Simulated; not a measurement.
Results of LDA (PAW) for CdGa2Te4 (I-4, No. 82).

Settings: plane-wave cutoff 520 eV, 8×8×8 k mesh, Fermi–Dirac smearing 0.01 eV, scalar-relativistic PAW data made under PBE.

Cell (measured lattice):

```cif
data_Cd2Ga4Te8
_chemical_formula_sum 'Cd2 Ga4 Te8'
_space_group_name_H-M_alt 'I-4'
_space_group_IT_number 82
_space_group_name_Hall 'I -4'
_cell_length_a 6.09300
_cell_length_b 6.09300
_cell_length_c 11.81000
_cell_angle_alpha 90.000
_cell_angle_beta 90.000
_cell_angle_gamma 90.000
loop_
_atom_site_label
_atom_site_type_symbol
_atom_site_symmetry_multiplicity
_atom_site_Wyckoff_symbol
_atom_site_fract_x
_atom_site_fract_y
_atom_site_fract_z
_atom_site_occupancy
Cd1 Cd 2 a 0.00000 0.00000 0.00000 1
Ga1 Ga 2 c 0.00000 0.50000 0.25000 1
Ga2 Ga 2 b 0.00000 0.00000 0.50000 1
Te1 Te 8 g 0.27000 0.26000 0.13500 1
```
(The calculation used a cell of 7 atoms; values per cell refer to that cell.)

### Question
Give the computed band gap.

### Answer

band gap: 1.17 eV

Note: cell and atoms aren't relaxed at this level (largest force component 0.39 eV/Å, pressure 0.3 GPa).

Spin–orbit coupling is not included; with these elements it can move the gap by several tenths of an eV or more.

Static lattice: no zero-point or thermal effects.

Cost on a shared machine: around 5 core-minutes (rough).

The program is a first-principles code.
